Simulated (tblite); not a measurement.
ClNa, triplet, at the geometry of the source list (GFN-xTB shapes and energies of metal compounds can be far from the true ones) (a higher spin typed on purpose: for a closed-shell molecule this is an excited state); GFN1-xTB run with tblite.

tblite was given this input:
```
$ tblite run mol.xyz --method gfn1 --charge 0 --spin 2 --spin-polarized --json tblite.json --no-restart

# file mol.xyz
2

Na    -0.68920000    -0.60870000    -0.64730000
Cl     0.68920000     0.60870000     0.64730000
```

Write the output that tblite gives for this input, abridged.


```
xTB calculator
 | screened Coulomb repulsion
 | Coulomb electrostatics
 |  * isotropic Klopman-Ohno-Mataga-Nishimoto electrostatics
 |  * onsite third-order electrostatics
 | DFT-D3(BJ) dispersion correction
 | Interactions (1)
 | [1] spin polarization

halogen bonding energy    0.0000000000000E+00 Eh
repulsion energy          6.9583420220143E-03 Eh
dispersion energy        -2.3670442503277E-04 Eh
interaction energy        0.0000000000000E+00 Eh
number of electrons       8.0000000000000E+00 e
integral cutoff           4.0000000000000E+01 bohr

------------------------------------------------------------
  cycle        total energy    energy error   density error
------------------------------------------------------------
      1     -4.340119968774  -4.3468416E+00   4.2148453E-01
      2     -4.340223240676  -1.0327190E-04   2.5266116E-01
      3     -4.340263749899  -4.0509223E-05   2.9149016E-03
      4     -4.340264479709  -7.2981004E-07   1.0774971E-03
      5     -4.340264585045  -1.0533615E-07   5.5575921E-05
      6     -4.340264585168  -1.2291235E-10   9.1526263E-07
------------------------------------------------------------

electronic energy        -4.3469862227651E+00 Eh
total energy             -4.3402645851681E+00 Eh

Post processing:
 | Mayer-Wiberg bond orders

[Info] JSON dump of results written to 'tblite.json'
```
